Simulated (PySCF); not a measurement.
These compounds are isomers of formula C4H4O2.

A. methyl propiolate
B. SMILES C1C=CC(=O)O1
C. 3-butynoic acid (SMILES C#CCC(=O)O)

Spectrum 1. 13C{1H} NMR (computed): δ 156.9 (C), 80.5 (CH), 77.8 (C), 52.5 (CH3).

Spectrum 2. 13C{1H} NMR (computed): δ 171.0 (C), 78.8 (CH), 78.3 (C), 26.3 (CH2).

Spectrum 3. 13C{1H} NMR (computed): δ 173.0 (C), 159.6 (CH), 130.9 (CH), 72.0 (CH2).

Method: structure optimised with PBE0-D3(BJ)/def2-SVP, B3LYP/pcJ-1 coupling constants (spin–dipole term left out of most H,H and C,H couplings), PBE0/pcSseg-1 with gauge-including orbitals, in PySCF (relativity neglected, one averaged value for each set of equivalent atoms, isolated molecule, one computed conformer).

References, each an isolated molecule treated in the same way: 13C (184.41 ppm) vs TMS. Acid and N–H amide carbonyl carbons lie up to 10 ppm further downfield in solution (hydrogen bonding). Shifts are as computed. Against solution values, carbons near 30 ppm lie about +2 ppm off and those near 130 ppm about +5 ppm. Of 1211 compounds with measured shifts, 218 miss one by over three times the rms of a fit or turn the order of signals round; such compounds aren't used in these exercises.

Which spectrum belongs to which compound?

Results:

1–A, 2–C, 3–B.

- Spectrum 1 (A): 4 13C signals; δC 156.9 is an ester carbonyl carbon; δC 80.5 is a terminal alkyne carbon.
- Spectrum 2 (C): 4 13C signals; δC 171.0 is a carboxylic acid carbon; δC 78.8 is a terminal alkyne carbon.
- Spectrum 3 (B): 4 13C signals; δC 173.0 is an ester carbonyl carbon; δC 159.6 is a β carbon of a C=C–C=O unit.

Wall time of the runs with 10 atoms in the input: PBE0/pcSseg-1 NMR shielding (3 runs), 4.3 to 8.9 s each; B3LYP/pcJ-1 indirect spin-spin coupling (3 runs), 7 to 18 s each. They ran on one thread (processor not recorded). This isn't a like-for-like benchmark.
